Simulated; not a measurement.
Input (wB97M-V/def2-TZVPD):

Input:
```yaml
crystal:
  periodic: [false, false, false]
  atoms:
    - {symbol: C, position_ang: [0.00728032, 0.00031015, 0.17491065]}
    - {symbol: H, position_ang: [-0.01040746, 0.86106198, -0.52673636]}
    - {symbol: H, position_ang: [-0.03327446, -0.86292291, -0.52272756]}
basis:
  gaussian:
    orbitals: def2-TZVPD
hamiltonian:
  xc: {name: wB97M-V}
total_charge: -1
magnetization: {spin_polarized: true, initial_magnetization: 1}
```

Output:

```
Functional definition: wB97M-V
integrals: 0.01 GiB planned
276 factors; their error is unknown
integrals: 0.04 GiB planned
119 factors; integrals over basis functions are off by at most 1.3e-5 eV
mean field: 0.17 GiB planned
mean field evaluation 1: about -1065.1262 eV, gradient 5.9e0 eV
mean field evaluation 2: about -1065.3897 eV, gradient 2.7e0 eV
mean field evaluation 4: about -1065.4434 eV, gradient 3.6e-1 eV
mean field evaluation 8: about -1065.4440 eV, gradient 1.7e-1 eV
mean field evaluation 16: about -1065.4441 eV, gradient 1.8e-5 eV
mean field -1065.44412417 eV, -39.1543493793 hartree, gradient 1.8e-5 eV, S^2 0.753797; 0 other end points of the search recorded, 0 dependent functions left out
reference -1065.44416238 eV, -39.1543507834 hartree; 5, 4 occupied and 50, 51 virtual orbitals, 276 factors
Total energy: -1065.44416238 eV, -39.1543507834 hartree
```
